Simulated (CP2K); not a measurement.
**C4H4F2 (SMILES FC1C=CC1F): PM6**

What is the energy difference between two shapes of C4H4F2 at PM6? 

The results are computed with CP2K 2026.2.

2 further runs of the same task are left out: 1 that didn't finish, 1 set aside as unsound or not needed.

## (1) Starting point

C4H4F2 has 10 atoms, charge 0, and is taken as a singlet. As SMILES, `FC1C=CC1F`. Geometry: relaxed at GFN2-xTB.

Bond lengths: F1–C2 1.364 Å, C2–C3 1.509 Å, C3–C4 1.330 Å, C2–C5 1.564 Å, C4–C5 1.508 Å, C5–F6 1.364 Å, C2–H7 1.095 Å, C3–H8 1.073 Å, C4–H9 1.073 Å, C5–H10 1.095 Å. Some angles: F1–C2–C3 115.8°, F1–C2–C5 115.0°, C3–C2–C5 85.6°, C2–C3–C4 94.4°, C3–C4–C5 94.4°, C2–C5–C4 85.6°, C2–C5–F6 115.1°, C4–C5–F6 115.9°, F1–C2–H7 107.0°, C3–C2–H7 117.1°.

## (2) The energy at PM6

File job.inp:

```
&GLOBAL
    PROJECT_NAME job
    RUN_TYPE ENERGY
    PRINT_LEVEL MEDIUM
&END GLOBAL

&FORCE_EVAL
    METHOD QS
    &DFT
        &QS
            METHOD PM6
            EPS_DEFAULT 1.0E-10
            &SE
                &COULOMB
                    CUTOFF [angstrom] 50
                    RC_RANGE [angstrom] 0
                &END COULOMB
                &EXCHANGE
                    CUTOFF [angstrom] 50
                    RC_RANGE [angstrom] 0
                &END EXCHANGE
            &END SE
        &END QS
        &POISSON
            PERIODIC NONE
            POISSON_SOLVER ANALYTIC
        &END POISSON
        &SCF
            SCF_GUESS ATOMIC
            EPS_SCF 1.0E-07
            MAX_SCF 40
            &OT
                MINIMIZER CG
                PRECONDITIONER FULL_SINGLE_INVERSE
            &END OT
            &OUTER_SCF
                EPS_SCF 1.0E-07
                MAX_SCF 8
            &END OUTER_SCF
        &END SCF
        &PRINT
            &MOMENTS
                PERIODIC F
                REFERENCE COM
                MAX_MOMENT 1
            &END MOMENTS
            &MO_CUBES
                NLUMO 1
                NHOMO -1
                WRITE_CUBE F
            &END MO_CUBES
            &HIRSHFELD OFF
            &END HIRSHFELD
        &END PRINT
    &END DFT
    &SUBSYS
        &CELL
            ABC 10 12 12
            PERIODIC NONE
        &END CELL
        &COORD
            UNIT bohr
            F     -1.6604079    -0.6475713    -3.4308356
            C      0.2272396    -0.6454360    -1.6752233
            C     -0.3318359    -2.0398838     0.7476134
            C     -0.2269183     0.0189351     2.1859974
            C      0.3553630     1.7740371     0.0165162
            F     -1.4297857     3.5607542    -0.4967523
            H      1.9758220    -1.1408466    -2.6658744
            H     -0.6589097    -4.0109815     1.0936412
            H     -0.4358842     0.3899450     4.1684146
            H      2.1852982     2.7410477     0.0565028
        &END COORD
        &TOPOLOGY
            &CENTER_COORDINATES
            &END CENTER_COORDINATES
        &END TOPOLOGY
    &END SUBSYS
&END FORCE_EVAL
```

On the command line:

```
$ OMP_NUM_THREADS=1 cp2k.psmp -i job.inp -o job.out
```

What it wrote:

```text
CP2K| version string:                                       CP2K version 2026.2
[...]
 GLOBAL| Method name                                                        CP2K
[...]
 GLOBAL| Run type                                                         ENERGY
[...]
                             - Atoms:                                         10
[...]
                             - Spherical basis functions:                     28
[...]
 Number of electrons:                                                         34
[...]
     1 OT CG       0.80E-01    0.0     0.34579010       -47.0769609029 -4.71E+01
[...]
    16 OT CG       0.24E+00    0.0     0.00000006       -54.5671291442 -7.82E-13
  *** SCF run converged in    16 steps ***
  Core-core repulsion energy [eV]:                           2993.72501622434220
  Core Hamiltonian energy [eV]:                             -2442.46933068142380
  Two-electron integral energy [eV]:                        -4072.20556526942255
  Electronic energy [eV]:                                   -4478.57211331613507
  Total energy [eV]:                                        -1484.84709709179265
  Atomic reference energy [eV]:                              1482.42700599400496
  Heat of formation [kcal/mol]:                               -55.80863093979247
[...]
 SE_DIPOLE| Moment [Debye]         -2.15714686       1.04530324      -1.33064764
 SE_DIPOLE| Derivative [a.u.]       0.00000000       0.00000000       0.00000000
 *** WARNING in qs_scf_post_se.F:140 :: Printing of MO cube files not ***
 *** implemented for Semi-Empirical method.                           ***
 ENERGY| Total FORCE_EVAL ( QS ) energy [hartree]            -54.567129144151721
[...]
```

Run time: 0.83 s. Hardware: 1 thread of Arm Neoverse V1, shared host.

## (3) The distorted shape at the same level

File calc.inp:

```
&GLOBAL
  PROJECT_NAME calc
  RUN_TYPE ENERGY
  PRINT_LEVEL MEDIUM
&END

&FORCE_EVAL
  METHOD QS
  &DFT
    CHARGE 0
    MULTIPLICITY 1
    &QS
      METHOD PM6
      EPS_DEFAULT 1.0E-10
      &SE
        &COULOMB
          CUTOFF [angstrom] 50
          RC_RANGE [angstrom] 0
        &END
        &EXCHANGE
          CUTOFF [angstrom] 50
          RC_RANGE [angstrom] 0
        &END
      &END
    &END
    &POISSON
      PERIODIC NONE
      POISSON_SOLVER ANALYTIC
    &END
    &SCF
      SCF_GUESS ATOMIC
      EPS_SCF 1.0E-07
      MAX_SCF 40
      &OT ON
        MINIMIZER CG
        PRECONDITIONER FULL_SINGLE_INVERSE
      &END
      &OUTER_SCF
        EPS_SCF 1.0E-07
        MAX_SCF 8
      &END
    &END
    &PRINT
      &MOMENTS
        PERIODIC F
        REFERENCE COM
        MAX_MOMENT 1
      &END
      &MO_CUBES
        NLUMO 1
        NHOMO -1
        WRITE_CUBE F
      &END
      &HIRSHFELD OFF
      &END
    &END
  &END
  &SUBSYS
    &CELL
      ABC [angstrom] 10 12 12
      PERIODIC NONE
    &END
    &COORD
      UNIT bohr
      F     -1.6970496    -0.7365094    -3.4209977
      C      0.1887251    -0.6325783    -1.7123281
      C     -0.3028966    -2.0412047     0.8047172
      C     -0.2456228     0.0476532     2.1861542
      C      0.3021956     1.7889924     0.0118221
      F     -1.4548548     3.5873295    -0.4540521
      H      2.0789879    -1.1210309    -2.6416954
      H     -0.6307792    -4.0131037     1.0377809
      H     -0.4564312     0.4339038     4.1070401
      H      2.1403737     2.7469664     0.0187782
    &END
    &TOPOLOGY
      &CENTER_COORDINATES
      &END
    &END
  &END
&END
```

On the command line:

```
$ OMP_NUM_THREADS=1 cp2k.psmp -i calc.inp > calc.out 2>&1
```

What it wrote:

```text
CP2K| version string:                                       CP2K version 2026.2
[...]
 GLOBAL| Method name                                                        CP2K
[...]
 GLOBAL| Run type                                                         ENERGY
[...]
                             - Atoms:                                         10
[...]
                             - Spherical basis functions:                     28
[...]
 Number of electrons:                                                         34
[...]
     1 OT CG       0.80E-01    0.0     0.34549315       -47.0687541520 -4.71E+01
[...]
    16 OT CG       0.24E+00    0.0     0.00000009       -54.5655910307 -1.63E-12
  *** SCF run converged in    16 steps ***
  Core-core repulsion energy [eV]:                           2985.52571690533159
  Core Hamiltonian energy [eV]:                             -2441.83647454105812
  Two-electron integral energy [eV]:                        -4056.98897051925132
  Electronic energy [eV]:                                   -4470.33095980068356
  Total energy [eV]:                                        -1484.80524289535219
  Atomic reference energy [eV]:                              1482.42700599400496
  Heat of formation [kcal/mol]:                               -54.84345016433915
[...]
 SE_DIPOLE| Moment [Debye]         -2.15354891       1.02967073      -1.13350304
 SE_DIPOLE| Derivative [a.u.]       0.00000000       0.00000000       0.00000000
 *** WARNING in qs_scf_post_se.F:140 :: Printing of MO cube files not ***
 *** implemented for Semi-Empirical method.                           ***
 ENERGY| Total FORCE_EVAL ( QS ) energy [hartree]            -54.565591030667264
[...]
```

Run time: 0.84 s. Hardware: 1 thread of Arm Neoverse V1, shared host.

## (4) Outcome

Level: PM6.

| quantity | value |
| --- | --- |
| first shape: total energy | -54.56713 Eh |
| first shape: dipole moment | 2.74 D |
| first shape: heat of formation | -55.8 kcal/mol |
| distorted shape: total energy | -54.56559 Eh |
| distorted shape: dipole moment | 2.64 D |
| distorted shape: heat of formation | -54.8 kcal/mol |
| energy change with the atoms displaced | 0.042 eV |

What this shows: With the atoms displaced the energy rises by 0.04 eV (1.0 kcal/mol). The first shape isn't relaxed at this level, so the change isn't measured from a minimum.
